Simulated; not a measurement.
Born–Oppenheimer molecular dynamics of BH$_{6}$N$_{2}$ (9 atoms, charge 0, multiplicity 2). It starts at the highest image of a converged band, a first-order saddle point between two minima.

Theory: UKS PBE/6-31G* in the program.

| Property | Result |
| --- | --- |
| ensemble | NVE (velocity Verlet) |
| time step | 0.5 fs |
| steps asked | 200 |
| starting velocities drawn for | 100 K |
| seed | 5538 |

First frame:

```xyz
9
Properties=species:S:1:pos:R:3
B 0.003 -0.011 -0.151
H -0.003 -0.462 1.407
N 1.267 0.086 -0.768
H 2.127 -0.099 -0.261
H 1.425 0.357 -1.741
N -1.264 0.227 -0.724
H -2.124 0.118 -0.195
H -1.423 0.499 -1.696
H -0.008 -0.713 2.259
```

Task: What does the run give?

Result: The run went to its last step.

```
steps done                                               : 200
time covered                                             : 100 fs
mean temperature over the second half                    : 168 K
spread of the potential energy over the second half      : 2.2 meV per atom
mean potential energy of the second half above the start : -6.9 meV per atom
```

The conserved energy stayed within 0.029 meV per atom of its start (net change 0.02 meV per atom), so the integration is sound. The kinetic energy rose, since the run started high on the potential surface and went downhill. It ends in pieces (BH4N2 + H2), so much of that is their flight and rotation, not heat. A run of 0.1 ps of so small a system gives no equilibrium averages.

Task: What happens to the structure?

Result: Between its relaxed ends the band would form H2–H9 and break B1–H2. These pairs go: H2–H9 0.89 → 0.75 Å, B1–H2 1.62 → 4.52 Å. In the last frame they stand as after the step (other bonds may differ from the relaxed reactants and products). It ends as BH4N2 + H2. Pairs count as bonded within 1.25 times the sum of covalent radii (0.12 Å more for H–H). The details hang on the random start.

Task: How do temperature and energy run in time?

Result: 
```json
{"time (fs)": "0", "T (K)": "100", "potential energy less start (eV)": "0.000", "conserved less start (meV/atom)": "0.00"}
{"time (fs)": "5", "T (K)": "69", "potential energy less start (eV)": "0.028", "conserved less start (meV/atom)": "0.01"}
{"time (fs)": "10", "T (K)": "55", "potential energy less start (eV)": "0.041", "conserved less start (meV/atom)": "0.01"}
{"time (fs)": "15", "T (K)": "69", "potential energy less start (eV)": "0.029", "conserved less start (meV/atom)": "0.02"}
{"time (fs)": "20", "T (K)": "74", "potential energy less start (eV)": "0.024", "conserved less start (meV/atom)": "0.02"}
{"time (fs)": "25", "T (K)": "94", "potential energy less start (eV)": "0.005", "conserved less start (meV/atom)": "0.02"}
{"time (fs)": "30", "T (K)": "142", "potential energy less start (eV)": "-0.038", "conserved less start (meV/atom)": "0.02"}
{"time (fs)": "35", "T (K)": "173", "potential energy less start (eV)": "-0.066", "conserved less start (meV/atom)": "0.02"}
{"time (fs)": "40", "T (K)": "196", "potential energy less start (eV)": "-0.086", "conserved less start (meV/atom)": "0.02"}
{"time (fs)": "45", "T (K)": "210", "potential energy less start (eV)": "-0.099", "conserved less start (meV/atom)": "0.01"}
{"time (fs)": "50", "T (K)": "199", "potential energy less start (eV)": "-0.090", "conserved less start (meV/atom)": "0.01"}
{"time (fs)": "55", "T (K)": "203", "potential energy less start (eV)": "-0.094", "conserved less start (meV/atom)": "0.01"}
{"time (fs)": "60", "T (K)": "209", "potential energy less start (eV)": "-0.098", "conserved less start (meV/atom)": "0.00"}
{"time (fs)": "65", "T (K)": "179", "potential energy less start (eV)": "-0.072", "conserved less start (meV/atom)": "0.01"}
{"time (fs)": "70", "T (K)": "166", "potential energy less start (eV)": "-0.060", "conserved less start (meV/atom)": "0.01"}
{"time (fs)": "75", "T (K)": "162", "potential energy less start (eV)": "-0.056", "conserved less start (meV/atom)": "0.02"}
{"time (fs)": "80", "T (K)": "147", "potential energy less start (eV)": "-0.043", "conserved less start (meV/atom)": "0.02"}
{"time (fs)": "85", "T (K)": "149", "potential energy less start (eV)": "-0.044", "conserved less start (meV/atom)": "0.02"}
{"time (fs)": "90", "T (K)": "155", "potential energy less start (eV)": "-0.050", "conserved less start (meV/atom)": "0.02"}
{"time (fs)": "95", "T (K)": "143", "potential energy less start (eV)": "-0.039", "conserved less start (meV/atom)": "0.02"}
{"time (fs)": "100", "T (K)": "139", "potential energy less start (eV)": "-0.035", "conserved less start (meV/atom)": "0.02"}
```

The run took 5.7 min on 1 thread of Arm Neoverse V2 (shared host), peak memory 0.12 GiB.
